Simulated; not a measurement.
Zero-point energy: B3LYP/6-31G* against CCSD(T) for 8 alkali and alkaline-earth species (kcal/mol; each level at its own relaxed geometries; where no basis is named, def2-TZVP; correlated levels with the program's default frozen cores; DFT functionals carry a dispersion term only where D3 is named; B3LYP without a tag has the VWN-RPA local term).

```csv
species,quantity,B3LYP/6-31G*,CCSD(T),B3LYP/6-31G* − CCSD(T)
"MgHCl, singlet",harmonic zero-point energy,3.97,3.98,-0.01
"BeHCl, singlet",harmonic zero-point energy,5.84,5.81,+0.03
"BeCl2, singlet",harmonic zero-point energy,2.86,2.83,+0.03
"MgH2, singlet",harmonic zero-point energy,5.89,5.89,0.00
"[Mg(Me)]+, singlet",harmonic zero-point energy,22.00,21.68,+0.31
"Li(Me), singlet",harmonic zero-point energy,21.19,20.90,+0.29
"[Be(Me)]+, singlet",harmonic zero-point energy,22.29,22.15,+0.15
"Li(OH), singlet",harmonic zero-point energy,7.74,8.18,-0.44
```

Over these rows B3LYP/6-31G* lies above CCSD(T) in 5 and below it in 2. Mean signed difference +0.04 kcal/mol (median +0.03), mean absolute 0.16 kcal/mol. Range: -0.44 (Li(OH), singlet) to +0.31 ([Mg(Me)]+, singlet); the mean absolute value is 1.4 % of the mean CCSD(T) value.

CCSD(T) is a level with limits of its own, so these are differences from it and not errors. How the rows were picked: each rests on the lowest structure that CCSD(T) found for a species, here main-group singlets alone, and only if it has the bonds drawn (isomer and cluster sets apart). 12 such values of this class stand on points that pass the checks (modes over 15 cm⁻¹, clear bonding, no singlet with degenerate open orbitals and, where defined, T1 under 0.022 for singlets or 0.03 for open shells and <S²> within 0.1 of the pure value); d metals and atoms beyond krypton are not taken. For 10 of them B3LYP/6-31G* reaches like points (same bonds, angles within 12°, torsions within 30°, angle sums at three-coordinate atoms within 8°) that pass too; the other 2 are left out, so the spread may be understated. These 8, one a species, are a random draw from those not tabulated elsewhere. Differences are taken before rounding.

[Mg(Me)]+, singlet: The log notes that the restricted HF determinant, a minimum among restricted ones, is lowered by spin polarisation, as is common in HF with low-lying triplets, stretched bonds or diradicals.
